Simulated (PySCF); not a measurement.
Input for PySCF: R-HF/STO-3G on AlCl, a point of a bond scan (R = 2.916 Å).

```python
from pyscf import gto, scf, dft, mp
from pyscf.data.elements import chemcore

mol = gto.M(
    atom='''
    Al   -0.00000000   -0.00000000   -1.22410432
    Cl    0.00000000    0.00000000    1.69214422
    ''',
    basis='sto-3g',
    charge=0, spin=0, verbose=3, max_memory=1800)
mf = scf.RHF(mol)
mf.conv_tol = 1e-8
mf.max_cycle = 100
mf.kernel()
if not mf.converged:
    mf = mf.newton().run(mf.mo_coeff, mf.mo_occ)
```

Question: Predict the final total energy.

Answer: -693.5837 hartree.
